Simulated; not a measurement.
# KCo2: from a trial structure to a relaxed crystal

These are results of DFT PBE, scalar-relativistic, plane waves, PAW, not measurements. Cutoff 420 eV, Γ-centred k mesh, Gaussian smearing, collinear spin, first started from parallel moments.

This is the end of a relaxation of cell and atoms.

```
CELL_PARAMETERS angstrom
-2.10979 2.10979 4.10361
2.10979 -2.10979 4.10361
2.10979 2.10979 -4.10361
ATOMIC_POSITIONS crystal
K 0.00000 0.00000 0.00000
Co 0.63239 0.63239 0.00000
Co 0.36761 0.36761 0.00000
```

The zero of energy is the elements' standard structures at the same level; no fitted shifts are applied.

**Question.** What space group does it have?

**Answer.** I4/mmm (No. 139). Conventional cell: a = 4.220 Å, c = 8.207 Å. Around K lie 10 Co at 3.02–3.18 Å; Co has 1 Co at 2.17 Å.

**Question.** What is its formation energy per atom?

**Answer.** 1.61 eV/atom.

**Question.** Is it a metal?

**Answer.** Yes, bands cross the Fermi level on the 16×16×16 mesh.

**Question.** What net moment does it keep?

**Answer.** 1.32 μB per atom, with site moments up to 1.96 μB.

The final run used a 16×16×16 mesh on its 3-atom cell and 0.10 eV smearing. The k mesh leaves about 4 meV/atom of noise in metals. The cell came from a trial start, so KCo2 may not exist in this structure.

Cost: 3 runs of about 9.4 core-minutes in all, on Arm Neoverse V2 (shared hosts).